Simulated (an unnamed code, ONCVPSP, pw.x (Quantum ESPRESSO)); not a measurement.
# Equation-of-state test of one ONCV potential (phosphorus)

| Item | Value |
| --- | --- |
| Element | P |
| Generator | ONCVPSP 4.0.1.1 (patched build) |
| Type | optimised norm-conserving Vanderbilt (ONCV) |
| Functional | PBE |
| Relativity | scalar-relativistic |
| Frozen core | [Ne] |
| Valence charge | 5 |
| Reference configuration | 3s1.75 3p3.25 |
| Partial waves | 3s: rc 1.45 bohr, ncon 4, nbas 9, qcut 4.6 1/bohr, local; 3p: rc 1.45 bohr, ncon 4, nbas 8, qcut 5.2 1/bohr, 1 projector |
| Local potential | the s channel |
| Core correction | Teter function, fcfact 5, rcfact 1.5 |

Crystal test: sc P in pw.x 7.5, no spin, 13³ k-points, Fermi–Dirac smearing 0.01 Ry, cutoffs 55/220 Ry. The reference is all-electron LAPW (unnamed code) with the same functional, mesh and smearing; V0 and B0 come from Birch–Murnaghan fits to the pressures at five volumes. Errors are pseudo minus all-electron; Δ is the rms difference of the E(V) curves that follow from these fits, minima aligned, over ±6 % about the mean V0. Mesh and smearing are coarse, so the numbers serve the comparison and aren't converged zero-temperature values; the lattice is a test structure that the element need not adopt.

All-electron: a0 = 2.447 Å (V0 = 14.66 Å³/atom), B0 = 113.3 GPa.

Q: How far does the potential miss the all-electron equation of state?

A: mean pressure error (GPa): +13.78. The pressure does not cross zero within the volumes sampled, so no fit is given. This is a poor potential for the solid. 

| V (Å³/atom) | P all-electron (GPa) | P pseudo (GPa) |
| --- | --- | --- |
| 13.890 | 7.01 | 22.93 |
| 14.255 | 3.42 | 18.04 |
| 14.621 | 0.27 | 13.87 |
| 14.987 | -2.41 | 10.37 |
| 15.352 | -4.62 | 7.38 |

Q: At the middle volume, how do free energy and pressure move when the wave cutoff is lowered (ecutrho kept at four times it)?

A:

| cutoff (Ry) | shift of F (meV/atom) | shift of P (GPa) |
| --- | --- | --- |
| 25 | +16.3 | -0.29 |
| 33 | +9.2 | -0.18 |
| 44 | +0.7 | -0.06 |

The run at the middle volume (84 k-points, 7 iterations) took about 8.1 s on one core of a shared host (Neoverse-N1, 64 threads, 124 GiB, load 53).
